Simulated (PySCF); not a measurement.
Compound: C3H7P.
Atom-mapped SMILES: `[CH2:1]=[CH:2][PH:3][CH3:4]` (hydrogens: H5, H6 on C1; H7 on C2; H8 on P3; H9, H10, H11 on C4)

The calculation used core-valence-separated Tamm–Dancoff BHandHLYP/aug-pcX-1 (pcseg-1 on H, def2-SVPD on P) in PySCF, non-relativistic, gas phase, PBE0-D3(BJ)/def2-SVP geometry.

Computed carbon K-edge spectrum, Gaussian lines of 0.8 eV full width, highest printed point 100; it ends one width below the last computed root. No empirical shift is added; at this level the pattern usually sits a few eV under experiment.

| photon energy (eV) | absorption |
| --- | --- |
| 281.4 | 0 |
| 281.5 | 1 |
| 281.6 | 2 |
| 281.7 | 4 |
| 281.8 | 9 |
| 281.9 | 15 |
| 282.0 | 24 |
| 282.1 | 36 |
| 282.2 | 50 |
| 282.3 | 63 |
| 282.4 | 73 |
| 282.5 | 78 |
| 282.6 | 77 |
| 282.7 | 70 |
| 282.8 | 58 |
| 282.9 | 44 |
| 283.0 | 31 |
| 283.1 | 20 |
| 283.2 | 12 |
| 283.3 | 7 |
| 283.4 | 3 |
| 283.5 | 2 |
| 283.6 | 1 |
| 283.7 | 0 |
| 283.8 | 0 |
| 283.9 | 0 |
| 284.0 | 0 |
| 284.1 | 0 |
| 284.2 | 0 |
| 284.3 | 0 |
| 284.4 | 0 |
| 284.5 | 1 |
| 284.6 | 1 |
| 284.7 | 2 |
| 284.8 | 3 |
| 284.9 | 5 |
| 285.0 | 7 |
| 285.1 | 10 |
| 285.2 | 13 |
| 285.3 | 18 |
| 285.4 | 24 |
| 285.5 | 31 |
| 285.6 | 40 |
| 285.7 | 51 |
| 285.8 | 63 |
| 285.9 | 75 |
| 286.0 | 87 |
| 286.1 | 96 |
| 286.2 | 100 |
| 286.3 | 99 |

Task: Where are the maxima, and which lines make them up?

Result: 2 maxima:
- 282.5 eV: C2 (alkene CH carbon), 282.60 eV, f = 0.062, 1s→π*, 52 % of the height at the exact maximum; C1 (terminal =CH2 carbon), 282.46 eV, f = 0.057, 1s→π*, 48 % of the height at the exact maximum
- 286.2 eV: C2 (alkene CH carbon), 286.33 eV, f = 0.035, 22 % of the height at the exact maximum; C4 (sp3 carbon bound to phosphorus), 286.25 eV, f = 0.031, 21 % of the height at the exact maximum; C4 (sp3 carbon bound to phosphorus), 286.39 eV, f = 0.029, 17 % of the height at the exact maximum; C1 (terminal =CH2 carbon), 286.26 eV, f = 0.022, 15 % of the height at the exact maximum

Further lines of some strength in the range: C4, 285.28 eV, f = 0.010; C4, 285.77 eV, f = 0.029; C1, 285.91 eV, f = 0.011; C2, 286.04 eV, f = 0.017.

Roots within 0.03 eV on the same or equivalent atoms count as one line; shares under 12 % aren't listed.

Vibrational structure and lifetime widths aren't in the curve. The ionisation threshold wasn't computed; near and above it a finite basis only mimics Rydberg series and continuum.

The values belong to the conformer `[CH2:1]=[CH:2][PH:3][CH3:4]`: C1–C2–P3–C4 118°.

Time and hardware: the PySCF run behind this (11 atoms in its input) took 5.5 s (wall time) on one thread of Arm Neoverse V1, with a peak memory of 0.72 GiB. The host was shared, so the time is rough.
